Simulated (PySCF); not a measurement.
# doublet [C4H4]+: levels of theory compared

Aim: a comparison of 6 runs (UHF/STO-3G, UHF/3-21G, UB3LYP/6-31G*, U-wB97M-V/cc-pVDZ, UB2PLYP/cc-pVDZ, USCS-MP2/cc-pVDZ) of doublet [C4H4]+. 

Program for the calculation: PySCF 2.14.0.

1 further run of the same task is left out (set aside as unsound or not needed).

### 1 The structure to begin with

The species is [C4H4]+ (8 atoms), meant as a doublet with charge +1. SMILES of the parent species: `C#CC=C`. Geometry: relaxed at PBE0-D4/def2-TZVP. That shape belongs to the parent species and isn't relaxed for this state.

Bond lengths: C1–C2 1.203 Å, C2–C3 1.418 Å, C3–C4 1.332 Å, C1–H5 1.064 Å, C3–H6 1.087 Å, C4–H7 1.083 Å, C4–H8 1.083 Å. Angles: C1–C2–C3 178.4°, C2–C3–C4 124.2°, C2–C1–H5 179.5°, C2–C3–H6 116.0°, C4–C3–H6 119.8°, C3–C4–H7 120.7°, C3–C4–H8 121.4°, H7–C4–H8 117.8°.

### 2 A single-point energy at UHF/STO-3G (run 1)

calc.py

```python
from pyscf import gto

mol = gto.M(
    atom='''
C   -1.091410   1.580200  -0.894340
C   -0.344360   0.836000  -0.315100
C    0.557310  -0.009980   0.378930
C    0.447630  -1.336260   0.433930
H   -1.757270   2.231190  -1.409380
H    1.379720   0.485740   0.888310
H    1.169620  -1.929270   0.981270
H   -0.361240  -1.857610  -0.063610
''',
    max_memory=1860,
    basis='sto-3g',
    spin=1,
    verbose=3,
    charge=1,
)

myscf = mol.UHF()
myscf.conv_tol = 1e-10
myscf.kernel()
if not myscf.converged:
    myscf = myscf.newton().run(myscf.mo_coeff, myscf.mo_occ)

etot = myscf.e_tot
print('Final energy', etot)
```

Command:

```
$ OMP_NUM_THREADS=1 python calc.py
```

The program printed:

```text
converged SCF energy = -151.554441514809  <S^2> = 0.94515841  2S+1 = 2.186466
Final energy -151.55444151480924
```

Wall time 1.1 s (1 thread of Arm Neoverse N1, shared host); peak memory 0.12 GiB.

### 3 A single-point energy at UHF/3-21G (run 2)

input.xyz

```xyz
8
C4H4
C     -1.091410     1.580200    -0.894340
C     -0.344360     0.836000    -0.315100
C      0.557310    -0.009980     0.378930
C      0.447630    -1.336260     0.433930
H     -1.757270     2.231190    -1.409380
H      1.379720     0.485740     0.888310
H      1.169620    -1.929270     0.981270
H     -0.361240    -1.857610    -0.063610
```

input.py

```python
from pyscf import gto

molecule = gto.Mole()
molecule.atom = 'input.xyz'
molecule.charge = 1
molecule.max_memory = 1860
molecule.spin = 1
molecule.basis = '3-21g'
molecule.verbose = 4
molecule.build()

calc0 = molecule.UHF()
calc0.conv_tol = 1e-10
calc0.kernel()
if not calc0.converged:
    calc0 = calc0.newton().run(calc0.mo_coeff, calc0.mo_occ)

e_final = calc0.e_tot
print(f'total energy: {e_final:.8f} hartree')
```

Command:

```
$ OMP_NUM_THREADS=1 python input.py
```

The program printed:

```text
PySCF version 2.14.0

[... 128 lines left out ...]
converged SCF energy = -152.549879507996  <S^2> = 0.8838035  2S+1 = 2.1296042
total energy: -152.54987951 hartree
```

Wall time 1.2 s (1 thread of Arm Neoverse N1, shared host); peak memory 0.12 GiB.

Runs 3 to 4 aren't shown in full; the table further down has their settings and results.

### 4 The energy at UB2PLYP/cc-pVDZ (run 5)

job.py

```python
from pyscf import gto, dft, mp

mol = gto.Mole()
mol.atom = '''
C       -1.091410       1.580200      -0.894340
C       -0.344360       0.836000      -0.315100
C        0.557310      -0.009980       0.378930
C        0.447630      -1.336260       0.433930
H       -1.757270       2.231190      -1.409380
H        1.379720       0.485740       0.888310
H        1.169620      -1.929270       0.981270
H       -0.361240      -1.857610      -0.063610
'''
mol.basis = 'cc-pvdz'
mol.max_memory = 1860
mol.charge = 1
mol.verbose = 4
mol.spin = 1
mol.build()

mf = dft.UKS(mol, xc='0.53*HF + 0.47*B88, 0.73*LYP')
mf.grids.level = 5
mf.conv_tol = 1e-10
mf.kernel()
if not mf.converged:
    mf = mf.newton().run(mf.mo_coeff, mf.mo_occ)

pt = mp.MP2(mf, frozen=4).run()
e_final = mf.e_tot + 0.27 * pt.e_corr
print('PT2 part  %.8f' % (0.27 * pt.e_corr))
print('E(%s) = %.9f' % ('B2PLYP', e_final))
```

Command:

```
$ OMP_NUM_THREADS=1 python job.py
```

The program printed:

```text
PySCF version 2.14.0

[... 59 lines left out ...]
WARN: HOMO -0.273564133220989 >= LUMO -0.27356413322099
[... 70 lines left out ...]
converged SCF energy = -154.069456615529  <S^2> = 0.79348892  2S+1 = 2.0430261
[... 1 line left out ...]
******** <class 'pyscf.mp.ump2.UMP2'> ********
nocc = (np.int64(10), np.int64(9)), nmo = (72, 72)
frozen orbitals 4
E(UMP2) = -154.646555138084  E_corr = -0.57709852255474
E(SCS-UMP2) = -154.638174250435  E_corr = -0.568717634906246
E_corr(same-spin) = -0.142846837107049
E_corr(oppo-spin) = -0.434251685447692
PT2 part  -0.15581660
E(B2PLYP) = -154.225273217
```

It took 53 s on 1 thread of Arm Neoverse N1, shared host; peak memory 0.4 GiB.

### 5 A single-point energy at USCS-MP2/cc-pVDZ (run 6)

calc.py

```python
from pyscf import gto, mp

mol = gto.M(
    atom='''
C     -2.062466     2.986145    -1.690058
C     -0.650746     1.579811    -0.595453
C      1.053163    -0.018859     0.716074
C      0.845898    -2.525165     0.820009
H     -3.320759     4.216338    -2.663342
H      2.607293     0.917916     1.678663
H      2.210261    -3.645792     1.854332
H     -0.682645    -3.510374    -0.120205
''',
    spin=1,
    verbose=4,
    unit='bohr',
    charge=1,
    max_memory=1860,
    basis='cc-pvdz',
)

myscf = mol.UHF()
myscf.conv_tol = 1e-10
myscf.kernel()
if not myscf.converged:
    myscf = myscf.newton().run(myscf.mo_coeff, myscf.mo_occ)

pt = mp.MP2(myscf, frozen=4).run()
energy = myscf.e_tot + 1.2 * pt.e_corr_os + pt.e_corr_ss / 3
print(f'total energy: {energy:.8f} hartree')
```

Command:

```
$ OMP_NUM_THREADS=1 python calc.py
```

The program printed:

```text
PySCF version 2.14.0

[... 136 lines left out ...]
converged SCF energy = -153.421948472632  <S^2> = 0.89010572  2S+1 = 2.1355147
[... 1 line left out ...]
******** <class 'pyscf.mp.ump2.UMP2'> ********
nocc = (np.int64(10), np.int64(9)), nmo = (72, 72)
frozen orbitals 4
E(UMP2) = -153.876892463321  E_corr = -0.454943990689061
E(SCS-UMP2) = -153.870954620676  E_corr = -0.449006148043718
E_corr(same-spin) = -0.111838431672871
E_corr(oppo-spin) = -0.34310555901619
total energy: -153.87095462 hartree
```

It took 3.6 s on 1 thread of Arm Neoverse N1, shared host; peak memory 0.17 GiB.

### 6 All runs side by side

| run | level | integration grid | nlc grid | energy (Eh) | HOMO energy (eV) | LUMO energy (eV) | ⟨S²⟩ | wall time |
| --- | --- | --- | --- | --- | --- | --- | --- | --- |
| 1 | UHF/STO-3G | – | – | -151.554442 | -17.21 | -5.98 | 0.945 | 1.1 s |
| 2 | UHF/3-21G | – | – | -152.549880 | -17.61 | -7.39 | 0.884 | 1.2 s |
| 3 | UB3LYP/6-31G* (spherical functions) | 5 | – | -154.395116 | -14.38 | -11.64 | 0.764 | 34 s |
| 4 | U-wB97M-V/cc-pVDZ | 5 | 1 | -154.322296 | -16.78 | -9.49 | 0.778 | 3.5 min |
| 5 | UB2PLYP/cc-pVDZ | 5 | – | -154.225273 | -15.72 | -9.93 | 0.793 | 53 s |
| 6 | USCS-MP2/cc-pVDZ | – | – | -153.870955 | -17.63 | -7.08 | 0.890 | 3.6 s |

### 7 Results

| quantity | value |
| --- | --- |
| run 6: total energy | -153.87095 Eh |
| run 6: HOMO energy (Hartree–Fock orbitals) (highest over α and β) | -17.63 eV |
| run 6: LUMO energy (Hartree–Fock orbitals) (lowest over α and β) | -7.08 eV |
| run 6: correlation energy (4 core orbitals frozen) | -449.0 mEh |
| run 6: ⟨S²⟩ of the reference determinant | 0.890 |

In words: Totals of different functionals can't be ranked against each other. In run 1 the basis is minimal, so the values are rough. Spin contamination of the reference: run 1 ⟨S²⟩ = 0.95, run 6 ⟨S²⟩ = 0.89, run 2 ⟨S²⟩ = 0.88. All runs together took 5.1 min, the longest 3.5 min.
